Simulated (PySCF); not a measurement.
Lewis adducts of Al(Cl)3. Gas-phase values, no solvent. One relaxed conformer stands for each flexible species; it need not be the lowest. Strings in code marks are SMILES.

The numbers are results of TPSSh-D3(BJ)/def2-TZVP // PBE0-D3(BJ)/def2-SVP run with PySCF, not measurements. Excitations are Tamm–Dancoff values on a coarser integration grid. The basis has no diffuse functions, so Rydberg states are missing or too high.

```json
[
 {"species": "free base NH3 (`N`)", "HOMO (eV)": "-6.83", "dipole moment (D)": "1.76", "S1–T1 gap (TDA) (eV)": "–", "HOMO–LUMO gap (eV)": "7.56", "S1 oscillator strength": "–"},
 {"species": "adduct with H2O ([Al(Cl)3(H2O)])", "HOMO (eV)": "…", "dipole moment (D)": "–", "S1–T1 gap (TDA) (eV)": "…", "HOMO–LUMO gap (eV)": "6.87", "S1 oscillator strength": "…"},
 {"species": "adduct with N(CH3)3 ([Al(Cl)3(N(CH3)3)])", "HOMO (eV)": "-7.70", "dipole moment (D)": "6.40", "S1–T1 gap (TDA) (eV)": "0.16", "HOMO–LUMO gap (eV)": "7.84", "S1 oscillator strength": "…"},
 {"species": "free base N(CH3)3", "HOMO (eV)": "-5.36", "dipole moment (D)": "0.39", "S1–T1 gap (TDA) (eV)": "0.16", "HOMO–LUMO gap (eV)": "6.29", "S1 oscillator strength": "0.049"},
 {"species": "adduct with O(CH3)2 ([Al(Cl)3(O(CH3)2)])", "HOMO (eV)": "-7.79", "dipole moment (D)": "–", "S1–T1 gap (TDA) (eV)": "0.16", "HOMO–LUMO gap (eV)": "7.70", "S1 oscillator strength": "0.000"},
 {"species": "free base O(CH3)2 (`COC`)", "HOMO (eV)": "-6.58", "dipole moment (D)": "…", "S1–T1 gap (TDA) (eV)": "0.23", "HOMO–LUMO gap (eV)": "7.73", "S1 oscillator strength": "0.065"},
 {"species": "adduct with pyridine ([Al(Cl)3(pyridine)])", "HOMO (eV)": "-7.50", "dipole moment (D)": "–", "S1–T1 gap (TDA) (eV)": "…", "HOMO–LUMO gap (eV)": "…", "S1 oscillator strength": "0.000"},
 {"species": "free base pyridine", "HOMO (eV)": "-6.56", "dipole moment (D)": "2.18", "S1–T1 gap (TDA) (eV)": "0.71", "HOMO–LUMO gap (eV)": "…", "S1 oscillator strength": "0.004"},
 {"species": "adduct with CH3CN", "HOMO (eV)": "-7.44", "dipole moment (D)": "9.79", "S1–T1 gap (TDA) (eV)": "0.03", "HOMO–LUMO gap (eV)": "5.43", "S1 oscillator strength": "0.003"},
 {"species": "free base CH3CN", "HOMO (eV)": "…", "dipole moment (D)": "3.97", "S1–T1 gap (TDA) (eV)": "–", "HOMO–LUMO gap (eV)": "9.01", "S1 oscillator strength": "0.000"},
 {"species": "adduct with CH3OH ([Al(Cl)3(CH3OH)])", "HOMO (eV)": "…", "dipole moment (D)": "–", "S1–T1 gap (TDA) (eV)": "0.07", "HOMO–LUMO gap (eV)": "7.11", "S1 oscillator strength": "0.000"},
 {"species": "free base CH3OH (`CO`)", "HOMO (eV)": "-6.98", "dipole moment (D)": "…", "S1–T1 gap (TDA) (eV)": "0.36", "HOMO–LUMO gap (eV)": "…", "S1 oscillator strength": "…"}
]
```

**Question.** Complete the blanks.

**Answer.** 
- adduct with H2O ([Al(Cl)3(H2O)]), HOMO (eV): -8.00
- adduct with H2O ([Al(Cl)3(H2O)]), S1–T1 gap (TDA) (eV): 0.07
- adduct with H2O ([Al(Cl)3(H2O)]), S1 oscillator strength: 0.000
- adduct with N(CH3)3 ([Al(Cl)3(N(CH3)3)]), S1 oscillator strength: 0.000
- free base O(CH3)2 (`COC`), dipole moment (D): 1.13
- adduct with pyridine ([Al(Cl)3(pyridine)]), S1–T1 gap (TDA) (eV): 0.01
- adduct with pyridine ([Al(Cl)3(pyridine)]), HOMO–LUMO gap (eV): 4.51
- free base pyridine, HOMO–LUMO gap (eV): 5.32
- free base CH3CN, HOMO (eV): -8.65
- adduct with CH3OH ([Al(Cl)3(CH3OH)]), HOMO (eV): -7.83
- free base CH3OH (`CO`), dipole moment (D): 1.62
- free base CH3OH (`CO`), HOMO–LUMO gap (eV): 7.78
- free base CH3OH (`CO`), S1 oscillator strength: 0.000
